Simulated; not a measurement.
A made-up structure of C$_{2}$H$_{3}$OS (charge -1), singlet:

| atom | x (Å) | y (Å) | z (Å) |
| --- | --- | --- | --- |
| C1 | 0.1719 | 0.6652 | 0.0060 |
| C2 | -0.0726 | -0.8441 | 0.0731 |
| O3 | 0.7674 | -1.5324 | 0.6468 |
| S4 | 1.8839 | -2.7576 | 1.0668 |
| H5 | 1.1197 | 0.9136 | 0.4934 |
| H6 | -0.6491 | 1.1950 | 0.4951 |
| H7 | 0.1881 | 0.9941 | -1.0355 |

It is relaxed with PBE-D4/def2-SVPD and then PBE0-D4/def2-TZVPD. Atoms count as bonded within 1.22 times the sum of their covalent radii (H–H: 0.88 Å). The end point is not checked to be a true minimum.

Question: Does its bonding change? (A judgement: the text doesn't fix the answer.)

Answer: Computed: No: no bond forms or breaks.

Where it ends: The first stage lowers the energy by 1.18 eV in 9 steps. It ends as C₂H₃OS ([CH3][C][O][S]), total charge -1:
| atom | x (Å) | y (Å) | z (Å) |
| --- | --- | --- | --- |
| C1 | 0.1751 | 0.6442 | 0.0142 |
| C2 | 0.0964 | -0.8682 | 0.1206 |
| O3 | 1.1662 | -1.2577 | 0.6877 |
| S4 | 1.5058 | -2.9537 | 1.0190 |
| H5 | 1.0954 | 1.0861 | 0.4270 |
| H6 | -0.7012 | 1.0666 | 0.5200 |
| H7 | 0.0717 | 0.9165 | -1.0428 |

Labels in which every atom is bracketed show which atoms are joined, not bond orders.

For scale, one of the runs: PBE0-D4/def2-TZVPD relaxation, 187 basis functions, launched by `dft run in.yaml --threads 2 --pin off --events-out ev --progress --plain --max-ram 4352MiB`. Hardware: 2 CPU threads of an Arm Neoverse V2, shared host. Wall time about 33 s.
